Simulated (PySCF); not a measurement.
Geometries of 2 isomers of C3H7F, from PySCF 2.14.0, PBE0-D3(BJ)/def2-SVP geometry optimisation, gas phase. One conformer each, no zero-point energy, no frequencies.

Question: Which is lower in electronic energy at this level?
A.
```xyz
11
angstrom
C     -1.268   -0.220   -0.045
C     -0.006    0.618    0.076
C      1.259   -0.209    0.048
F      1.344   -0.916   -1.129
H     -1.362   -0.927    0.795
H     -2.170    0.410   -0.055
H     -1.252   -0.807   -0.974
H      0.041    1.353   -0.745
H     -0.010    1.200    1.013
H      1.273   -0.934    0.882
H      2.154    0.431    0.133
```
B.
```xyz
11
angstrom
C     -1.193   -0.443    0.213
C     -0.115    0.531   -0.205
C      1.286   -0.029   -0.105
F     -0.198    1.652    0.604
H     -1.027   -0.775    1.249
H     -1.194   -1.329   -0.440
H     -2.183    0.032    0.156
H     -0.305    0.873   -1.239
H      1.494   -0.355    0.926
H      1.410   -0.893   -0.774
H      2.026    0.735   -0.382
```

Answer: B. That is `FC(C)C`, 4.0 kcal/mol below the other.

```csv
SMILES,atoms numbered as above,E (Eh),relative (kcal/mol),relative (kJ/mol),dipole (D)
CC(C)F,[CH3:1][CH:2]([CH3:3])[F:4],-217.97859,0.0,0.0,1.78
CCCF,[CH3:1][CH2:2][CH2:3][F:4],-217.97215,4.0,16.9,1.69
```

Of two timed runs behind this (PBE0-D3(BJ)/def2-SVP geometry optimisation; inputs of 11 atoms), the shorter took 11 s of wall time and the longer 13 s, on one thread (processor not recorded).
